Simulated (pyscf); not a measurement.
Group migration: •O–CH₂–CH₂–OH (SMILES [O]CCO) → •H₂C–CH₂–O–OH (SMILES [CH2]COO)

Gas phase, doublet surface, charge 0. Bonds broken: C1–O4. Bonds formed: O3–O4. Single points on ωB97X-D3(BJ)/def2-SVP structures (PySCF, gas phase).

Transition state (Å):

```xyz
9

C     -0.1657     0.5820     0.2869
C     -0.1858    -0.4842    -0.7366
O     -1.5314    -0.8068    -0.8671
O     -2.0808     0.8735    -0.6263
H     -0.4982     0.3324     1.2992
H      0.4182     1.4985     0.1612
H      0.3358    -1.4043    -0.4007
H      0.2779    -0.1474    -1.6846
H     -2.7510     0.5678     0.0046
```

One imaginary mode, 1953i cm⁻¹; descent along it reached the two sides named.

```tsv
bond	change	reactant side (Å)	saddle	product side
C1–O4	breaks	1.401	2.142	2.9
O3–O4	forms	2.8	1.784	1.420
```

Electronic energies relative to the reactant's lowest minimum found (kcal/mol):

```tsv
level	barrier	reaction energy
ωB97X-D3(BJ)/def2-TZVP	90.4	+54.8
PBE/def2-TZVP	70.2	+51.7
r²SCAN/def2-TZVP	76.9	+52.4
B3LYP-D3(BJ)/def2-TZVP	80.4	+53.8
PBE0-D3(BJ)/def2-TZVP	86.3	+54.6
M06-2X/def2-TZVP	94.5	+54.5
ωB97M-D3(BJ)/def2-TZVP	89.1	+54.6
HF/def2-TZVP	91.8	+66.0
```

With ωB97M-D3(BJ)/def2-TZVP energies and thermal terms (ideal gas, 1 atm, RRHO with modes under 100 cm⁻¹ raised to 100, one conformer, R ln 2 for rigid chiral ones), in kcal/mol:

```
T (K)   ΔH‡   ΔG‡     ΔH     ΔG
-----  ----  ----  -----  -----
298    86.4  86.5  +53.1  +51.8
600    86.7  86.4  +53.8  +50.2
900    86.5  86.3  +54.2  +48.3
1200   86.2  86.3  +54.4  +46.3
```

The same reactants have a lower exit, to H₂C=O + •H₂C–OH (no saddle counted: cutting one bond, which may have a small barrier of its own, costs +14.2 kcal/mol at ωB97M-D3(BJ), against +89.1 kcal/mol here). •O–CH₂–CH₂–OH lies 10.6 kcal/mol over its isomer H₃C–CH(O•)–OH, and others may lie lower still (electronic energy, ωB97M-D3(BJ)). •H₂C–CH₂–O–OH lies 65.2 kcal/mol over its isomer H₃C–CH(O•)–OH, and others may lie lower still (electronic energy, ωB97M-D3(BJ)). One saddle was located; it need not be the lowest between these sides.
